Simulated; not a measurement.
The input, for the program:

```yaml
crystal:
  periodic: [false, false, false]
  atoms:
    - {symbol: W, position_ang: [0.000050, -0.009130, 0.000479]}
    - {symbol: H, position_ang: [-0.000783, 1.672134, -0.010674]}
    - {symbol: H, position_ang: [0.047181, 0.027921, 1.755514]}
    - {symbol: H, position_ang: [-0.055596, -0.034893, -1.832285]}
basis:
  gaussian: {orbitals: def2-SVPD}
magnetization: {spin_polarized: false, initial_magnetization: 5}
correlation: {method: ccsd_t, frozen_orbitals: {W: 0}}
output: {forces: true}
```

```sh
$ dft run in.yaml --threads 1 --pin off --events-out ev --progress --plain --max-ram 2393MiB
```

Question: One thing in this input was set wrong on purpose, beside settings that are merely unusual. What is the gravest fault, and what does the program do?

Answer: Wrong frozen-orbital counts. How the run ends: refused.
```
Error: "frozen_orbitals" has no count for H
```

Time and hardware: a run of the CCSD(T)/def2-SVPD calculation behind this (4 atoms in its input) lasted 0.06 s of wall time on one thread of Arm Neoverse N1. The host was shared with other jobs. The program was a development build.
